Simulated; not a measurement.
Input for the program: R-RI-MP2/cc-pVQZ on C2H7N (SMILES CCN). Files ending in .json are basis or fitting sets from the Basis Set Exchange.

Input:
```yaml
crystal:
  periodic: [false, false, false]
  atoms:
    - {symbol: C, position_ang: [1.01603320, -0.36568458, -0.01270694]}
    - {symbol: C, position_ang: [-0.13415243, 0.63918999, 0.03804062]}
    - {symbol: N, position_ang: [-1.47953417, 0.06738970, -0.00998932]}
    - {symbol: H, position_ang: [0.97971446, -0.95276489, -0.93406140]}
    - {symbol: H, position_ang: [1.98610791, 0.13699079, 0.02715751]}
    - {symbol: H, position_ang: [0.96320408, -1.06072318, 0.82931888]}
    - {symbol: H, position_ang: [-0.06039657, 1.23608130, 0.95094646]}
    - {symbol: H, position_ang: [-0.04372917, 1.34327864, -0.79334107]}
    - {symbol: H, position_ang: [-1.60595877, -0.47167695, -0.85975260]}
    - {symbol: H, position_ang: [-1.62128853, -0.57208082, 0.76438786]}
basis:
  gaussian:
    orbitals: cc-pVQZ
    fitting: {mean_field: def2-universal-JKFIT, correlation: cc-pVQZ-RIFIT.json}
magnetization: {spin_polarized: false}
correlation: {method: mp2, electrons: outside_noble_gas}
scf: {lower_state_search: off}
```

Output:

```
WARN dft: RAYON_NUM_THREADS=1 ignored (pool sized by the plan → 1); use --threads N
Functional definition: HF
these checks for a lower state are left out or cut short: stability, starts, cluster_reference, orbital_swaps, neighbouring_geometries, increment
integrals: 0.45 GiB planned
353 factors; integrals over basis functions are off by at most 3.9e0 eV
mean field: 0.70 GiB planned
mean field evaluation 1: about -3651.7894 eV, gradient 3.6e1 eV
mean field evaluation 2: about -3654.2743 eV, gradient 1.6e1 eV
mean field evaluation 4: about -3654.8596 eV, gradient 7.6e-1 eV
mean field -3654.86167212 eV, -134.3136890963 hartree, gradient 2.5e-6 eV, S^2 0.000000; 0 other end points of the search recorded, 0 dependent functions left out
3 core orbitals not correlated
781 factors; their error is unknown
reference -3654.86167212 eV, -134.3136890963 hartree; 10, 10 occupied and 362, 362 virtual orbitals, 781 factors
second order -16.75325099 eV of doubles, -0.00000000 eV of singles
Total energy: -3671.61492311 eV, -134.9293597144 hartree
Checks for a lower state left out: stability, starts, cluster_reference, orbital_swaps, neighbouring_geometries, increment
```

The calculation finished and met its thresholds.

Cost: roughly 3 core-seconds.
